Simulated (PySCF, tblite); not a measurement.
# PO₂+: changes of charge, part 2 of 3

tblite 0.8.0 and PySCF 2.14.0. Atoms count from 0. The steps go on from the part before.

## 11. Harmonic vibrations (PO2 radical, [O]P=O): PBE0-D3(BJ)/def2-SVP

Job settings and geometry (Å):

```
{"job": {"xc": "PBE0", "basis": "def2-SVP", "d3": "d3bj", "grid": 2, "kind": "hessian"}, "charge": 0, "multiplicity": 2}
O     -1.345695    -0.046029     0.139522
P      0.010127     0.394621    -0.273855
O      1.380908    -0.048725     0.083872
```

Log:

```text
coarse grid: 3800 points
cycle   1  E = -490.9458681341  dE =  6.161e-01  |g| = 7.476e-01  |ddm| = 1.693e+00
cycle   2  E = -490.1499758011  dE =  7.959e-01  |g| = 1.555e+00  |ddm| = 1.729e+00
cycle   3  E = -491.1875056284  dE = -1.038e+00  |g| = 2.820e-02  |ddm| = 1.214e+00
cycle   4  E = -491.1880362189  dE = -5.306e-04  |g| = 1.803e-02  |ddm| = 6.957e-02
cycle   5  E = -491.1882188112  dE = -1.826e-04  |g| = 4.383e-03  |ddm| = 2.013e-02
cycle   6  E = -491.1882373567  dE = -1.855e-05  |g| = 1.517e-03  |ddm| = 8.082e-03
cycle   7  E = -491.1882373861  dE = -2.935e-08  |g| = 2.270e-03  |ddm| = 3.009e-03
final grid: 34344 points
cycle   8  E = -491.2571089343  dE =  1.144e-05  |g| = 7.854e-03  |ddm| = 1.230e-02
cycle   9  E = -491.2569551045  dE =  1.538e-04  |g| = 2.073e-02  |ddm| = 1.929e-02
cycle  10  E = -491.2571326748  dE = -1.776e-04  |g| = 2.029e-03  |ddm| = 1.466e-02
cycle  11  E = -491.2571342030  dE = -1.528e-06  |g| = 4.797e-04  |ddm| = 1.594e-03
cycle  12  E = -491.2571343275  dE = -1.245e-07  |g| = 9.590e-05  |ddm| = 5.564e-04
cycle  13  E = -491.2571343458  dE = -1.830e-08  |g| = 2.712e-05  |ddm| = 2.650e-04
cycle  14  E = -491.2571343473  dE = -1.565e-09  |g| = 4.311e-06  |ddm| = 9.164e-05
cycle  15  E = -491.2571343474  dE = -4.297e-11  |g| = 1.293e-06  |ddm| = 1.314e-05
converged SCF energy = -491.2571343474

mode    cm-1
  1     387.6
  2    1088.1
  3    1333.5
ZPE 16.802  H(298)-E 27.657  G(298)-E -48.372 kJ/mol  S 255.00 J/(mol K)
```

Wall time 8.4 s (1 thread of Arm Neoverse V2, shared host); peak memory 0.61 GiB.

Zero-point energy 16.80 kJ/mol (xTB gave 17.05).

## 12. Single point (PO₂+): PBE0-D3(BJ)/ma-def2-TZVP

Geometry: PBE0-D3(BJ)/def2-SVP, that of another charge or spin state.

Job settings and geometry (Å):

```
{"job": {"kind": "sp", "xc": "PBE0", "basis": "ma-def2-TZVP", "d3": "d3bj", "grid": 2}, "charge": 1, "multiplicity": 1}
O     -1.345695    -0.046029     0.139522
P      0.010127     0.394621    -0.273855
O      1.380908    -0.048725     0.083872
```

Log:

```text
coarse grid: 3800 points
cycle   1  E = -490.8668688795  dE =  1.089e+00  |g| = 1.075e+00  |ddm| = 1.866e+00
cycle   2  E = -489.4309666103  dE =  1.436e+00  |g| = 2.852e+00  |ddm| = 2.378e+00
cycle   3  E = -491.1473022273  dE = -1.716e+00  |g| = 1.330e-01  |ddm| = 1.572e+00
cycle   4  E = -491.1496695510  dE = -2.367e-03  |g| = 6.727e-02  |ddm| = 1.085e-01
cycle   5  E = -491.1505487527  dE = -8.792e-04  |g| = 1.839e-02  |ddm| = 2.703e-02
cycle   6  E = -491.1506188272  dE = -7.007e-05  |g| = 5.250e-03  |ddm| = 1.347e-02
cycle   7  E = -491.1506230665  dE = -4.239e-06  |g| = 2.668e-03  |ddm| = 3.845e-03
final grid: 34344 points
cycle   8  E = -491.1527718742  dE =  1.488e-05  |g| = 1.242e-02  |ddm| = 1.190e-02
cycle   9  E = -491.1524441095  dE =  3.278e-04  |g| = 4.198e-02  |ddm| = 2.646e-02
cycle  10  E = -491.1527967366  dE = -3.526e-04  |g| = 4.828e-03  |ddm| = 2.172e-02
cycle  11  E = -491.1528007331  dE = -3.997e-06  |g| = 1.534e-03  |ddm| = 3.077e-03
cycle  12  E = -491.1528012105  dE = -4.774e-07  |g| = 5.851e-05  |ddm| = 9.754e-04
cycle  13  E = -491.1528012112  dE = -6.919e-10  |g| = 1.053e-05  |ddm| = 3.745e-05
converged SCF energy = -491.1528012112
```

It took 0.91 s on 1 thread of Arm Neoverse V2, shared host.

## 13. Single point (PO₂ radical, [O]P=O): PBE0-D3(BJ)/ma-def2-TZVP

Geometry: PBE0-D3(BJ)/def2-SVP.

Job settings and geometry (Å):

```
{"job": {"kind": "sp", "xc": "PBE0", "basis": "ma-def2-TZVP", "d3": "d3bj", "grid": 2}, "charge": 0, "multiplicity": 2}
O     -1.345695    -0.046029     0.139522
P      0.010127     0.394621    -0.273855
O      1.380908    -0.048725     0.083872
```

Log:

```text
final grid: 34344 points
cycle   1  E = -491.5701471525  dE = -1.571e-02  |g| = 2.325e-01  |ddm| = 4.156e-01
cycle   2  E = -491.5484797653  dE =  2.167e-02  |g| = 3.458e-01  |ddm| = 2.682e-01
cycle   3  E = -491.5862457547  dE = -3.777e-02  |g| = 7.824e-02  |ddm| = 1.894e-01
cycle   4  E = -491.5887632605  dE = -2.518e-03  |g| = 2.970e-03  |ddm| = 5.862e-02
cycle   5  E = -491.5887705034  dE = -7.243e-06  |g| = 9.515e-04  |ddm| = 4.263e-03
cycle   6  E = -491.5887713380  dE = -8.346e-07  |g| = 7.451e-04  |ddm| = 1.967e-03
cycle   7  E = -491.5887715154  dE = -1.774e-07  |g| = 4.813e-04  |ddm| = 6.321e-04
cycle   8  E = -491.5887716371  dE = -1.217e-07  |g| = 1.101e-04  |ddm| = 3.625e-04
cycle   9  E = -491.5887716541  dE = -1.695e-08  |g| = 3.736e-05  |ddm| = 2.115e-04
cycle  10  E = -491.5887716561  dE = -1.964e-09  |g| = 9.747e-06  |ddm| = 8.865e-05
converged SCF energy = -491.5887716561
```

Run time: 1.7 s. Hardware: 1 thread of Arm Neoverse V2, shared host.

## 14. Changes of charge: PBE0-D3(BJ)/ma-def2-TZVP

This step combines the energies above: geometries from PBE0-D3(BJ)/def2-SVP, zero-point and thermal terms from PBE0-D3(BJ)/def2-SVP.

Job settings and geometry (Å):

```
{"job": {"kind": "rx", "dirs": [-1], "geom": {"xc": "PBE0", "basis": "def2-SVP", "d3": "d3bj", "grid": 1}, "hess": 1, "level": {"xc": "PBE0", "basis": "ma-def2-TZVP", "d3": "d3bj"}}, "charge": 1, "multiplicity": 1}
O     -1.433964     0.177814    -0.013079
P      0.007406     0.101778    -0.008438
O      1.448776     0.025743    -0.003806
```

Output (the driver's rows laid out field by field):

```text
ionisation and electron attachment, PBE0-D3(BJ)/ma-def2-TZVP // PBE0-D3(BJ)/def2-SVP

row 1
  change                  reduction
  charge                  0
  multiplicity            2
  vertical_ev             10.0301
  vertical_s2             0.76
  formula                 O2P
  smiles                  [O]P=O
  kept                    yes
  pieces                  1
  point_group             C2v
  adiabatic_electronic_ev 10.8825
  adiabatic_ev            10.9167
  free_energy_ev          10.9925
  s2                      0.757
  bonds_moved             1 2 1.443 1.484; 0 1 1.443 1.484
  spin_on                 1 P 0.476; 2 O 0.262; 0 O 0.262
  charge_moved            1 P -0.57; 0 O -0.215; 2 O -0.215
  vertical_back_ev        11.8634
  relaxation_parent_ev    0.9809
  relaxation_ion_ev       0.8523
  reorganisation_ev       1.8332
```

It took 26 s on 1 thread of Arm Neoverse V2, shared host.

Energy taken up on oxidation, or given off on reduction (eV; adiabatic with zero-point energy):

```csv
change,product,vertical,adiabatic,free energy,reorganisation,⟨S²⟩
reduction (multiplicity 2),[O]P=O,10.03,10.92,10.99,1.83,0.76
```

On reduction to multiplicity 2 charge changes most on P1 (-0.57 e), O0 (-0.21 e), O2 (-0.21 e); the spin sits on P1 (0.48), O2 (0.26), O0 (0.26); the bond P1–O2 goes from 1.443 to 1.484 Å.

## 15. Single point (PO₂+): wavefunction

Geometry: PBE0-D3(BJ)/def2-SVP.

Job settings and geometry (Å):

```
{"job": {"kind": "sp", "xc": "CCSD(T)", "basis": "ma-def2-TZVP", "grid": 2}, "charge": 1, "multiplicity": 1}
O     -1.433964     0.177814    -0.013079
P      0.007406     0.101778    -0.008438
O      1.448776     0.025743    -0.003806
```

Method: wavefunction single point, frozen core, gas phase.

Log:

```text
final grid: 34344 points
cycle   1  E = -489.9802534673  dE =  9.765e-01  |g| = 8.124e-01  |ddm| = 1.853e+00
cycle   2  E = -490.0583388705  dE = -7.809e-02  |g| = 6.679e-01  |ddm| = 1.042e+00
cycle   3  E = -490.1385472338  dE = -8.021e-02  |g| = 9.323e-02  |ddm| = 4.392e-01
cycle   4  E = -490.1400190691  dE = -1.472e-03  |g| = 1.607e-02  |ddm| = 5.516e-02
cycle   5  E = -490.1401406593  dE = -1.216e-04  |g| = 4.648e-03  |ddm| = 2.142e-02
cycle   6  E = -490.1401533762  dE = -1.272e-05  |g| = 1.369e-03  |ddm| = 6.763e-03
cycle   7  E = -490.1401549949  dE = -1.619e-06  |g| = 4.470e-04  |ddm| = 3.186e-03
cycle   8  E = -490.1401551677  dE = -1.728e-07  |g| = 7.602e-05  |ddm| = 1.234e-03
cycle   9  E = -490.1401551704  dE = -2.747e-09  |g| = 5.240e-06  |ddm| = 1.435e-04
converged SCF energy = -490.1401551704
E(HF, exact integrals) = -490.1402887874
E(MP2) = -490.7581447464
E(CCSD) = -490.7413715421
E(CCSD(T)) = -490.7763234904
T1 diagnostic = 0.0263
```

Run time: 32 s. Hardware: 1 thread of Arm Neoverse V2, shared host; peak memory 0.87 GiB.

## 16. Single point (PO₂ radical): wavefunction

Geometry: PBE0-D3(BJ)/def2-SVP, that of another charge or spin state.

Job settings and geometry (Å):

```
{"job": {"kind": "sp", "xc": "CCSD(T)", "basis": "ma-def2-TZVP", "grid": 2}, "charge": 0, "multiplicity": 2}
O     -1.433964     0.177814    -0.013079
P      0.007406     0.101778    -0.008438
O      1.448776     0.025743    -0.003806
```

Level: wavefunction single point, frozen core, gas phase.

Log:

```text
final grid: 34344 points
cycle   1  E = -490.4843053690  dE = -2.920e-02  |g| = 7.790e-02  |ddm| = 2.567e-01
cycle   2  E = -490.4881090435  dE = -3.804e-03  |g| = 3.290e-02  |ddm| = 1.725e-01
cycle   3  E = -490.4889827685  dE = -8.737e-04  |g| = 1.793e-02  |ddm| = 5.042e-02
cycle   4  E = -490.4895183449  dE = -5.356e-04  |g| = 1.124e-02  |ddm| = 5.364e-02
cycle   5  E = -490.4897139709  dE = -1.956e-04  |g| = 6.499e-03  |ddm| = 2.435e-02
cycle   6  E = -490.4898789017  dE = -1.649e-04  |g| = 3.543e-03  |ddm| = 1.775e-02
cycle   7  E = -490.4899393080  dE = -6.041e-05  |g| = 1.070e-03  |ddm| = 1.501e-02
cycle   8  E = -490.4899433172  dE = -4.009e-06  |g| = 2.068e-04  |ddm| = 5.118e-03
cycle   9  E = -490.4899433829  dE = -6.568e-08  |g| = 4.578e-05  |ddm| = 8.262e-04
cycle  10  E = -490.4899433853  dE = -2.387e-09  |g| = 1.395e-05  |ddm| = 1.175e-04
converged SCF energy = -490.4899433853
E(HF, exact integrals) = -490.4900987672
E(MP2) = -491.1115132020
E(CCSD) = -491.1000561230
E(CCSD(T)) = -491.1330109435
T1 diagnostic = 0.0342
```

Wall time 3.2 min (1 thread of Arm Neoverse V2, shared host); peak memory 5.3 GiB.

## 17. Single point (PO2+): wavefunction

Geometry: PBE0-D3(BJ)/def2-SVP, that of another charge or spin state.

Job settings and geometry (Å):

```
{"job": {"kind": "sp", "xc": "CCSD(T)", "basis": "ma-def2-TZVP", "grid": 2}, "charge": 1, "multiplicity": 1}
O     -1.345695    -0.046029     0.139522
P      0.010127     0.394621    -0.273855
O      1.380908    -0.048725     0.083872
```

Level: wavefunction single point, frozen core, gas phase.

Log:

```text
final grid: 34344 points
cycle   1  E = -489.8961142383  dE =  8.849e-01  |g| = 8.543e-01  |ddm| = 1.782e+00
cycle   2  E = -489.9577400154  dE = -6.163e-02  |g| = 8.311e-01  |ddm| = 1.191e+00
cycle   3  E = -490.0867163596  dE = -1.290e-01  |g| = 8.850e-02  |ddm| = 5.119e-01
cycle   4  E = -490.0889647407  dE = -2.248e-03  |g| = 2.769e-02  |ddm| = 7.460e-02
cycle   5  E = -490.0895952830  dE = -6.305e-04  |g| = 1.179e-02  |ddm| = 4.334e-02
cycle   6  E = -490.0897806897  dE = -1.854e-04  |g| = 5.009e-03  |ddm| = 2.722e-02
cycle   7  E = -490.0898137995  dE = -3.311e-05  |g| = 1.747e-03  |ddm| = 1.123e-02
cycle   8  E = -490.0898185256  dE = -4.726e-06  |g| = 5.723e-04  |ddm| = 4.862e-03
cycle   9  E = -490.0898187102  dE = -1.845e-07  |g| = 3.978e-04  |ddm| = 8.043e-04
cycle  10  E = -490.0898187618  dE = -5.168e-08  |g| = 8.064e-05  |ddm| = 3.661e-04
cycle  11  E = -490.0898187664  dE = -4.574e-09  |g| = 1.840e-05  |ddm| = 1.551e-04
converged SCF energy = -490.0898187664
E(HF, exact integrals) = -490.0899509521
E(MP2) = -490.7272672968
E(CCSD) = -490.7065528509
E(CCSD(T)) = -490.7463912466
T1 diagnostic = 0.0297
```

It took 34 s on 1 thread of Arm Neoverse V2, shared host; peak memory 0.97 GiB.

## 18. Single point (PO2 radical, [O]P=O): wavefunction

Geometry: PBE0-D3(BJ)/def2-SVP.

Job settings and geometry (Å):

```
{"job": {"kind": "sp", "xc": "CCSD(T)", "basis": "ma-def2-TZVP", "grid": 2}, "charge": 0, "multiplicity": 2}
O     -1.345695    -0.046029     0.139522
P      0.010127     0.394621    -0.273855
O      1.380908    -0.048725     0.083872
```

With the program's defaults for keys left out, this is: wavefunction single point, frozen core, gas phase.

Log:

```text
final grid: 34344 points
cycle   1  E = -490.5255911557  dE = -3.621e-02  |g| = 8.671e-02  |ddm| = 2.732e-01
cycle   2  E = -490.5302898131  dE = -4.699e-03  |g| = 3.912e-02  |ddm| = 9.835e-02
cycle   3  E = -490.5313405201  dE = -1.051e-03  |g| = 2.107e-02  |ddm| = 3.566e-02
cycle   4  E = -490.5318241005  dE = -4.836e-04  |g| = 9.835e-03  |ddm| = 3.239e-02
cycle   5  E = -490.5319218867  dE = -9.779e-05  |g| = 2.332e-03  |ddm| = 1.566e-02
cycle   6  E = -490.5319360693  dE = -1.418e-05  |g| = 1.375e-03  |ddm| = 4.559e-03
cycle   7  E = -490.5319428900  dE = -6.821e-06  |g| = 7.474e-04  |ddm| = 3.984e-03
cycle   8  E = -490.5319452117  dE = -2.322e-06  |g| = 2.771e-04  |ddm| = 3.264e-03
cycle   9  E = -490.5319454546  dE = -2.429e-07  |g| = 1.507e-04  |ddm| = 8.802e-04
cycle  10  E = -490.5319455015  dE = -4.690e-08  |g| = 1.135e-04  |ddm| = 2.461e-04
cycle  11  E = -490.5319455296  dE = -2.807e-08  |g| = 5.937e-05  |ddm| = 2.123e-04
cycle  12  E = -490.5319455444  dE = -1.479e-08  |g| = 2.823e-05  |ddm| = 1.862e-04
cycle  13  E = -490.5319455479  dE = -3.511e-09  |g| = 1.277e-05  |ddm| = 1.001e-04
converged SCF energy = -490.5319455479
E(HF, exact integrals) = -490.5320868206
E(MP2) = -491.1388159036
E(CCSD) = -491.1332386545
E(CCSD(T)) = -491.1650085514
T1 diagnostic = 0.0369
```

Run time: 3.4 min. Hardware: 1 thread of Arm Neoverse V2, shared host; peak memory 5.3 GiB.

## 19. Changes of charge: CCSD(T)/ma-def2-TZVP

This step combines the energies above: geometries from PBE0-D3(BJ)/def2-SVP, zero-point and thermal terms from PBE0-D3(BJ)/def2-SVP.

Job settings and geometry (Å):

```
{"job": {"kind": "rx", "dirs": [-1], "geom": {"xc": "PBE0", "basis": "def2-SVP", "d3": "d3bj", "grid": 1}, "hess": 1, "level": {"xc": "CCSD(T)", "basis": "ma-def2-TZVP"}}, "charge": 1, "multiplicity": 1}
O     -1.433964     0.177814    -0.013079
P      0.007406     0.101778    -0.008438
O      1.448776     0.025743    -0.003806
```

Output (the driver's rows laid out field by field):

```text
ionisation and electron attachment, CCSD(T)/ma-def2-TZVP // PBE0-D3(BJ)/def2-SVP

row 1
  change                  reduction
  charge                  0
  multiplicity            2
  vertical_ev             9.706
  vertical_s2             0.792
  formula                 O2P
  smiles                  [O]P=O
  kept                    yes
  pieces                  1
  point_group             C2v
  adiabatic_electronic_ev 10.5767
  adiabatic_ev            10.6109
  free_energy_ev          10.6867
  s2                      0.775
  bonds_moved             1 2 1.443 1.484; 0 1 1.443 1.484
  spin_on                 1 P 0.508; 2 O 0.246; 0 O 0.246
  charge_moved            1 P -0.585; 0 O -0.208; 2 O -0.208
  vertical_back_ev        11.3912
  relaxation_parent_ev    0.8145
  relaxation_ion_ev       0.8707
  reorganisation_ev       1.6852
```

It took 7.7 min on 1 thread of Arm Neoverse V2, shared host; peak memory 5.3 GiB.

Energy taken up on oxidation, or given off on reduction (eV; adiabatic with zero-point energy):

```csv
change,product,vertical,adiabatic,free energy,reorganisation,⟨S²⟩
reduction (multiplicity 2),[O]P=O,9.71,10.61,10.69,1.69,0.78
```

On reduction to multiplicity 2 charge changes most on P1 (-0.58 e), O0 (-0.21 e), O2 (-0.21 e); the spin sits on P1 (0.51), O2 (0.25), O0 (0.25); the bond P1–O2 goes from 1.443 to 1.484 Å.

## 20. Single point (PO₂+): wavefunction

Geometry: PBE0-D3(BJ)/def2-SVP.

Job settings and geometry (Å):

```
{"job": {"kind": "sp", "xc": "MP2", "basis": "ma-def2-TZVP", "grid": 2}, "charge": 1, "multiplicity": 1}
O     -1.433964     0.177814    -0.013079
P      0.007406     0.101778    -0.008438
O      1.448776     0.025743    -0.003806
```

Method: wavefunction single point, frozen core, gas phase.

Log:

```text
final grid: 34344 points
cycle   1  E = -489.9802534673  dE =  9.765e-01  |g| = 8.124e-01  |ddm| = 1.853e+00
cycle   2  E = -490.0583388705  dE = -7.809e-02  |g| = 6.679e-01  |ddm| = 1.042e+00
cycle   3  E = -490.1385472338  dE = -8.021e-02  |g| = 9.323e-02  |ddm| = 4.392e-01
cycle   4  E = -490.1400190691  dE = -1.472e-03  |g| = 1.607e-02  |ddm| = 5.516e-02
cycle   5  E = -490.1401406593  dE = -1.216e-04  |g| = 4.648e-03  |ddm| = 2.142e-02
cycle   6  E = -490.1401533762  dE = -1.272e-05  |g| = 1.369e-03  |ddm| = 6.763e-03
cycle   7  E = -490.1401549949  dE = -1.619e-06  |g| = 4.470e-04  |ddm| = 3.186e-03
cycle   8  E = -490.1401551677  dE = -1.728e-07  |g| = 7.602e-05  |ddm| = 1.234e-03
cycle   9  E = -490.1401551704  dE = -2.747e-09  |g| = 5.240e-06  |ddm| = 1.435e-04
converged SCF energy = -490.1401551704
E(HF, exact integrals) = -490.1402887874
E(MP2) = -490.7581435458
```

Wall time 1.7 s (1 thread of Arm Neoverse V2, shared host); peak memory 0.49 GiB.

[end of part 2 of 3]
